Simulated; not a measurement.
# H2Si: levels of theory, part 2 of 2

Aim: for H2Si, compare levels of theory; the runs are relaxing the atoms, batch in weak fields and harmonic vibrations.

Hartree-Fock, Gaussian basis cc-pV(T+d)Z, and further levels as typed in the inputs.

### 9 Batch in weak fields

It takes final geometries of earlier steps.

input.yaml

```yaml
hamiltonian:
  xc: pbe
batch:
  members: [f0p.yaml, f0m.yaml, f1p.yaml, f1m.yaml, f2p.yaml, f2m.yaml]
output:
  forces: true
scf:
  lower_state_search: "off"
# f0m.yaml, one of 6 members:
crystal:
  periodic: [false, false, false]
  atoms:
    - { symbol: Si, position_ang: [0.0, 0.0, -0.02193083] }
    - { symbol: H, position_ang: [1.09250342, 0.0, 1.06096542] }
    - { symbol: H, position_ang: [-1.09250342, 0.0, 1.06096542] }
basis:
  gaussian:
    orbitals: "cc-pV(T+d)Z.json"
    point_charges:
      - { charge: 2.500062, position_ang: [60.0, 0.0, 0.7] }
      - { charge: -2.500062, position_ang: [-60.0, 0.0, 0.7] }
```

What it wrote, shortened:

```text
Warning: RAYON_NUM_THREADS=1 ignored (pool sized by the plan → 1); use --threads N
[...]
Functional definition: PBE
[...]
Member 0: Total energy: -7903.87815666 eV, -290.4621648162 hartree
Member 0: Atom 0 at     0.000000     0.000000    -0.021931 Å, force     0.009666     0.000000    -0.000103 eV/Å
Member 0: Atom 1 at     1.092503     0.000000     1.060965 Å, force    -0.004769    -0.000000    -0.004937 eV/Å
Member 0: Atom 2 at    -1.092503     0.000000     1.060965 Å, force    -0.004900    -0.000000     0.005040 eV/Å
Member 0: Dipole moment:     0.007409    -0.000000     0.022119 e Å
Member 0: Checks for a lower state left out: stability, starts, cluster_reference, orbital_swaps, neighbouring_geometries, increment
Member 1: Total energy: -7903.87815666 eV, -290.4621648162 hartree
Member 1: Atom 0 at     0.000000     0.000000    -0.021931 Å, force    -0.009666     0.000000    -0.000103 eV/Å
[...]
Member 4: Atom 0 at     0.000000     0.000000    -0.021931 Å, force     0.000000     0.000000     0.013738 eV/Å
Member 4: Atom 1 at     1.092503     0.000000     1.060965 Å, force    -0.002032    -0.000000    -0.006876 eV/Å
Member 4: Atom 2 at    -1.092503     0.000000     1.060965 Å, force     0.002032    -0.000000    -0.006876 eV/Å
Member 4: Dipole moment:    -0.000000    -0.000000     0.029317 e Å
Member 4: Checks for a lower state left out: stability, starts, cluster_reference, orbital_swaps, neighbouring_geometries, increment
Member 5: Total energy: -7903.87770267 eV, -290.4621481322 hartree
Member 5: Atom 0 at     0.000000     0.000000    -0.021931 Å, force     0.000000     0.000000    -0.014014 eV/Å
Member 5: Atom 1 at     1.092503     0.000000     1.060965 Å, force     0.002128    -0.000000     0.007013 eV/Å
Member 5: Atom 2 at    -1.092503     0.000000     1.060965 Å, force    -0.002128    -0.000000     0.007013 eV/Å
Member 5: Dipole moment:    -0.000000    -0.000000     0.014924 e Å
Member 5: Checks for a lower state left out: stability, starts, cluster_reference, orbital_swaps, neighbouring_geometries, increment
```

Run time: 1.7 s. Hardware: 1 thread of Intel Xeon Platinum 8488C (Sapphire Rapids), shared host; peak memory 0.1 GiB.

### 10 Harmonic vibrations

It takes the final geometry of step 9.

input.yaml

```yaml
crystal:
  periodic: [false, false, false]
  atoms:
    - { symbol: Si, position_ang: [0.0, 0.0, -0.02193083] }
    - { symbol: H, position_ang: [1.09250342, 0.0, 1.06096542] }
    - { symbol: H, position_ang: [-1.09250342, 0.0, 1.06096542] }
basis:
  gaussian: { orbitals: "cc-pV(T+d)Z.json" }
hamiltonian:
  xc: pbe
phonons: {}
```

Launch:

```sh
$ dft run input.yaml --threads 1 --pin off --max-ram 3072MiB --backend cpu --events-out ev --progress --plain --runs-dir out
```

What it wrote, shortened:

```text
Warning: RAYON_NUM_THREADS=1 ignored (pool sized by the plan → 1); use --threads N
[...]
[... 1 set-up line as earlier in the session ...]
[...]
418 factors; their error is unknown
[...]
mean field -7903.87805655 eV, -290.4621611372 hartree, gradient 1.2e-5 eV, S^2 0.000000; 0 other end points of the search recorded, 0 dependent functions left out
[...]
reference -7903.87808258 eV, -290.4621620937 hartree; 8, 8 occupied and 59, 59 virtual orbitals, 418 factors
[...]
418 factors; their error is unknown
[...]
mean field -7903.87802454 eV, -290.4621599609 hartree, gradient 1.6e-6 eV, S^2 0.000000; 0 other end points of the search recorded, 0 dependent functions left out
[...]
reference -7903.87805057 eV, -290.4621609173 hartree; 8, 8 occupied and 59, 59 virtual orbitals, 418 factors
[...]
418 factors; their error is unknown
[...]
418 factors; their error is unknown
mean field -7903.87804478 eV, -290.4621607046 hartree, gradient 9.8e-7 eV, S^2 0.000000; 0 other end points of the search recorded, 0 dependent functions left out
[...]
reference -7903.87807081 eV, -290.4621616611 hartree; 8, 8 occupied and 59, 59 virtual orbitals, 418 factors
[...]
418 factors; their error is unknown
mean field -7903.87804464 eV, -290.4621606995 hartree, gradient 8.6e-7 eV, S^2 0.000000; 0 other end points of the search recorded, 0 dependent functions left out
[...]
reference -7903.87807067 eV, -290.4621616560 hartree; 8, 8 occupied and 59, 59 virtual orbitals, 418 factors
Total energy: -7903.87808258 eV, -290.4621620937 hartree
Atom 0 at     0.000000     0.000000    -0.021931 Å, force    -0.000000     0.000000    -0.000079 eV/Å
Atom 1 at     1.092503     0.000000     1.060965 Å, force     0.000037    -0.000000     0.000039 eV/Å
Atom 2 at    -1.092503     0.000000     1.060965 Å, force    -0.000037    -0.000000     0.000039 eV/Å
Dipole moment:    -0.000000     0.000000     0.022120 e Å
Vibrations: 975.56 1969.74 1975.16 cm⁻¹, zero-point energy 0.305029 eV
```

Wall time 2 s (1 thread of Intel Xeon Platinum 8488C (Sapphire Rapids), shared host); peak memory 0.1 GiB.

Harmonic frequencies from the force constants, with rigid motions projected out (i: imaginary):

| mode | cm⁻¹ | IR (km/mol) |
| --- | --- | --- |
| 1 | 976 | 65.8 |
| 2 | 1970 | 205.1 |
| 3 | 1975 | 241.4 |

### 11 Results

This closing draws on all 2 parts.

```
step                                     level  energy above the lowest (eV)  charge  2S+1 typed  ⟨S²⟩  dipole (D)   time
   2  Hartree-Fock, Gaussian basis cc-pV(T+d)Z                         0.000       0           1  0.00        0.32  1.4 s
   4  Hartree-Fock, Gaussian basis cc-pV(T+d)Z                         0.000       0           1  0.00        0.32  1.3 s
   5           LDA, Gaussian basis cc-pV(T+d)Z                         0.000       0           1  0.00        0.13  1.6 s
   7           LDA, Gaussian basis cc-pV(T+d)Z                         0.000       0           1  0.00        0.13  1.5 s
   8           PBE, Gaussian basis cc-pV(T+d)Z                         0.000       0           1  0.00        0.11  2.3 s
  10           PBE, Gaussian basis cc-pV(T+d)Z                         0.000       0           1  0.00        0.11    2 s
```

Energies compare only among runs of one formula, size, charge, level and basis; each such set counts from its lowest member.

| quantity | value |
| --- | --- |
| mean polarisability (step 3) | 4.62 Å³ |
| harmonic frequencies (step 4) | 1104 to 2150 cm⁻¹ |
| zero-point energy (step 4) | 0.334 eV |
| mean polarisability (step 6) | 4.85 Å³ |
| harmonic frequencies (step 7) | 957 to 1977 cm⁻¹ |
| zero-point energy (step 7) | 0.304 eV |
| mean polarisability (step 9) | 4.81 Å³ |
| harmonic frequencies (step 10) | 976 to 1975 cm⁻¹ |
| zero-point energy (step 10) | 0.305 eV |

**Reading.** In step 4 all modes are real: a minimum. In step 7 all modes are real: a minimum. In step 10 all modes are real: a minimum.
